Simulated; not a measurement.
Input:

Input:
```yaml
crystal:
  periodic: [false, false, false]
  atoms:
    - {symbol: C, position_ang: [0.17374100, 0.87290308, -0.00032070]}
    - {symbol: C, position_ang: [1.58893377, 0.53736175, -0.01617525]}
    - {symbol: Cl, position_ang: [-0.85056784, -0.69876990, 0.00792755]}
    - {symbol: H, position_ang: [-0.14506536, 1.39307162, 0.89742769]}
    - {symbol: H, position_ang: [-0.16432700, 1.39624905, -0.88913114]}
    - {symbol: H, position_ang: [2.10649887, 0.31243964, 0.90551097]}
    - {symbol: H, position_ang: [2.08649814, 0.31573899, -0.94960019]}
basis:
  gaussian:
    orbitals: def2-TZVPD
hamiltonian:
  xc: {name: BHLYP}
magnetization: {spin_polarized: true, initial_magnetization: 1}
output: {forces: true}
```

Problem. Predict the final energy.

Solution. -538.74991 Eh (BHLYP/def2-TZVPD). The basis has 156 functions.

It need not be the lowest isomer of its formula.
